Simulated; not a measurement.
This script for the energy of protonation at one site of C₂H₄S, SMILES C=CS with the DFT code, driven from Python holds a mistake.

`pa_c2h4s.py`
```python
"""Adding a proton to C2H4S."""

import dft as az
import numpy as np


def main() -> None:
    geometry_ang = [
        ("C", [-0.9138, 0.2803, -0.5067]),
        ("C", [0.2245, 0.1695, 0.0678]),
        ("S", [0.7292, -1.3638, 0.6291]),
        ("H", [-1.5722, -0.4953, -0.6649]),
        ("H", [-1.2795, 1.2923, -0.8913]),
        ("H", [0.8872, 1.042, 0.1938]),
        ("H", [1.9858, -0.9929, 1.1264]),
    ]
    mol = az.Crystal.molecule()
    for symbol, xyz in geometry_ang:
        mol = mol.atom(symbol, xyz)

    calc = mol.calculation().functional("hf")
    symbols = [site.symbol for site in mol.cartesian_sites]
    start = np.array([site.position_ang for site in mol.cartesian_sites], dtype=float)
    report = calc.relax(force_tolerance=0.01, max_steps=30).run().report
    end = np.array(report["positions_ang"])

    # put the proton on the side away from the neighbours, slightly off axis
    away = sum((end[2] - end[j]) / np.linalg.norm(end[2] - end[j]) for j in [1, 6]) + np.array([0.15, 0.1, -0.2])
    proton = end[2] + 1.4 * away / np.linalg.norm(away)
    acid = az.Crystal.molecule()
    for symbol, place in zip(symbols, end):
        acid = acid.atom(symbol, place.tolist())
    acid = acid.atom("H", proton.tolist())
    protonated = (
        acid.calculation()
        .functional("hf")
        .charge(1)
        .relax(force_tolerance=0.01, max_steps=80)
    )
    after = protonated.run().report
    xyz = np.array(after["positions_ang"])
    reach = np.linalg.norm(xyz[:-1] - xyz[-1], axis=1)
    print(f"base {report['free_energy_ev']:.5f} eV, protonated {after['free_energy_ev']:.5f} eV")
    print(f"the proton ends {reach.min():.3f} A from {symbols[reach.argmin()]}{reach.argmin()}")
    print(f"electronic proton affinity {96.485332 * (report['free_energy_ev'] - after['free_energy_ev']):.1f} kJ/mol")


if __name__ == "__main__":
    main()
```

```console
$ python pa_c2h4s.py
Traceback (most recent call last):
  File "pa_c2h4s.py", line 49, in <module>
    main()
    ~~~~^^
  File "pa_c2h4s.py", line 24, in main
    report = calc.relax(force_tolerance=0.01, max_steps=30).run().report
             ~~~~~~~~~~~~~~~~~~~~~~~~~~~~~~~~~~~~~~~~~~~~~~~~~~^^
  ...
dft.RefusalError: crystal.periodic: [false, false, false] — plane waves serve no molecule in free space; run it in a periodic box (the manual's SCF settings, § Molecules in a box). Leave crystal.periodic out and type crystal.lattice, kpoints, scf.occupations.method, an open shell's moments and, for an ion, output.charged_corrections. Or set basis.gaussian
```
(Library frames cut from the traceback.)

Find the fault and give the corrected script.

The fault: no basis is stated. The correction:

```diff
--- before
+++ after
@@ -20,6 +20,6 @@
 
-    calc = mol.calculation().functional("hf")
+    calc = mol.calculation().basis(gaussian="6-31G*").functional("hf")
     symbols = [site.symbol for site in mol.cartesian_sites]
     start = np.array([site.position_ang for site in mol.cartesian_sites], dtype=float)
-    report = calc.relax(force_tolerance=0.01, max_steps=30).run().report
+    report = calc.relax(force_tolerance=0.01, max_steps=100).run().report
     end = np.array(report["positions_ang"])
@@ -35,2 +35,3 @@
         acid.calculation()
+        .basis(gaussian="6-31G*")
         .functional("hf")
```

The mended script runs so:

```console
$ python pa_c2h4s.py
base -12940.15300 eV, protonated -12948.25162 eV
the proton ends 1.327 A from S2
electronic proton affinity 781.4 kJ/mol
```

Total energies depend on the basis set; only differences at equal settings carry meaning. The proton is put on one chosen atom, which needn't be the most basic site, so the molecule's proton affinity can be higher; the ends are stationary points, not checked by frequencies, and zero-point and thermal terms count only where printed. Hartree-Fock leaves correlation out, so bond, atomisation and ionisation energies come out well too low. It ran for 19 s on 1 thread of Intel(R) Xeon(R) Platinum 8488C (Sapphire Rapids), on a shared host, peak memory 0.18 GiB.
